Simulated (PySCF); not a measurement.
# Partial charges of 1-chloro-1-fluoroethylene

1-chloro-1-fluoroethylene, C2H2ClF.
Z-matrix (Å and degrees, PBE0-D3(BJ)/def2-TZVP geometry), rows numbered from 1:
```
C 
C   1  1.3178
F   2  1.3242  1  122.71
Cl  2  1.7087  1  125.53  3  -179.89
H   1  1.0784  2  120.47  3   179.92
H   1  1.0813  2  119.39  3    -0.02
```

Density: PBE0/pcSseg-2 (PySCF); schemes: Mulliken, IAO, Hirshfeld and ESP-fitted. Geometry: PBE0-D3(BJ)/def2-TZVP; no solvent, vibrations or thermal averaging.

Question: Tabulate the Mulliken, IAO, Hirshfeld and ESP-fitted charges.

Answer: In e:

| atom | environment | Mulliken | IAO | Hirshfeld | ESP-fitted |
| --- | --- | --- | --- | --- | --- |
| C1 | terminal =CH2 carbon | -0.150 | -0.401 | -0.142 | -0.549 |
| C2 | vinylic C–F carbon | +0.280 | +0.273 | +0.093 | +0.256 |
| F3 | vinyl fluorine | -0.218 | -0.250 | -0.074 | -0.123 |
| Cl4 | vinyl chlorine | -0.089 | +0.010 | -0.003 | -0.047 |
| H5 | vinylic hydrogen | +0.089 | +0.185 | +0.061 | +0.218 |
| H6 | vinylic hydrogen | +0.089 | +0.183 | +0.064 | +0.245 |

Mean size of the charges over all atoms: ESP-fitted 0.240 e, IAO 0.217 e, Mulliken 0.153 e, Hirshfeld 0.073 e. Each set sums to the total charge, 0, to within 0.001 e. The IAO scheme counts the electrons in orthogonalised intrinsic atomic orbitals, a minimal basis polarised so that it spans the occupied orbitals exactly.

Lowest charge. The schemes don't all agree: Mulliken F3 (-0.218); IAO C1 (-0.401); Hirshfeld C1 (-0.142); ESP-fitted C1 (-0.549).

Highest charge. All schemes agree: Mulliken C2 (+0.280); IAO C2 (+0.273); Hirshfeld C2 (+0.093); ESP-fitted C2 (+0.256).

Question: Sum the charges by element, for elements with more than one atom.

Answer: 
```json
{"element": "C", "atoms": "2", "Mulliken": "+0.129", "IAO": "-0.128", "Hirshfeld": "-0.048", "ESP-fitted": "-0.294"}
{"element": "H", "atoms": "2", "Mulliken": "+0.178", "IAO": "+0.368", "Hirshfeld": "+0.125", "ESP-fitted": "+0.463"}
```

Question: How closely do the schemes follow one another over all atoms?

Answer: Correlation coefficient and root-mean-square difference: IAO with Hirshfeld 1.00, 0.163 e; Hirshfeld with ESP-fitted 0.97, 0.206 e; IAO with ESP-fitted 0.96, 0.088 e; Mulliken with IAO 0.89, 0.124 e; Mulliken with Hirshfeld 0.88, 0.104 e; Mulliken with ESP-fitted 0.78, 0.188 e.

Run time: the PBE0/pcSseg-2 NMR shielding run behind this (6 atoms in its input) took 11 s (wall time) on one thread of Arm Neoverse V1, with a peak memory of 0.74 GiB. The host was shared with other jobs.
